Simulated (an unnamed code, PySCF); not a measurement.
Potential energy curve for Si2, singlet (an excited spin state: the ground state is a triplet).

- UHF/cc-pVDZ (unnamed code)
- UKS-B3LYP/3-21G = PySCF with unrestricted B3LYP/3-21G
- RKS-PBE0 = unnamed code with restricted PBE0/cc-pVDZ

Total energies in hartree (comparable only within one method and basis):

| R / Å | UHF | UKS-B3LYP/3-21G | RKS-PBE0 |
|---|---|---|---|
| 2.23 | -577.74857 | -575.82264 | -578.57889 |
| 2.31 | -577.74858 | -575.82411 | -578.58023 |
| 2.40 | -577.74651 | -575.82488 | -578.57834 |
| 2.53 | -577.74096 | -575.82176 | -578.57123 |
| 2.64 | -577.73484 | -575.81647 | -578.56260 |
| 2.81 | -577.72450 | -575.80534 | -578.54673 |
| 3.00 | -577.71462 | -575.79068 | -578.52760 |
| 3.24 | -577.70755 | -575.77417 | -578.50386 |
| 3.56 | -577.70376 | -575.75758 | -578.47546 |
| 3.95 | -577.70218 | -575.74561 | -578.44725 |

The scan ran from 1.59 to 7.59 Å; beyond the distances shown full CI changes its symmetry label. The unrestricted determinant behind UHF is spin-contaminated at 2.23 to 3.95 Å (<S²> up to 2.0, against 0.00 for a pure singlet). The unrestricted solution behind UKS-B3LYP/3-21G changes between 3.56 and 3.95 Å, which can leave a kink. The unrestricted determinant behind UKS-B3LYP/3-21G is spin-contaminated at 2.23 to 3.95 Å (<S²> up to 1.8, against 0.00 for a pure singlet). The restricted form behind RKS-PBE0 keeps the bonding electrons paired and can't separate into open-shell fragments.
